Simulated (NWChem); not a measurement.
System: phenol (C6H6O); SMILES c1cccc(c1)O

```xyz
13

O     -0.0645    -2.2967     0.0000
C     -0.0088    -0.9477     0.0000
C     -1.2185    -0.2438     0.0000
C     -1.2100     1.1470     0.0000
C     -0.0064     1.8549     0.0000
C      1.1955     1.1504     0.0000
C      1.1999    -0.2435     0.0000
H      0.8308    -2.6511     0.0000
H     -2.1524    -0.8095     0.0000
H     -2.1605     1.6867     0.0000
H     -0.0069     2.9469     0.0000
H      2.1472     1.6880     0.0000
H      2.1477    -0.7918     0.0000
```
Atoms are numbered in this order, from 1.

All runs: NWChem. The geometry was optimised at PBE0/def2-SVP. B3LYP is NWChem's, with the RPA form of VWN correlation. Total energies compare along this basis series because the functional is fixed.

```csv
level,basis functions,energy (Ha),highest occupied level (eV),orbital gap (eV),dipole (D),relative time
B3LYP/def2-SVP,128,-307.2495,-6.16,5.91,1.35,1
B3LYP/def2-SVPD,191,-307.2694,-6.37,5.83,1.29,2
B3LYP/def2-TZVP,253,-307.5924,-6.29,5.82,1.32,4
B3LYP/def2-TZVPP,301,-307.5961,-6.30,5.81,1.30,9
```

The last column is a rough cost ratio, cheapest run = 1.
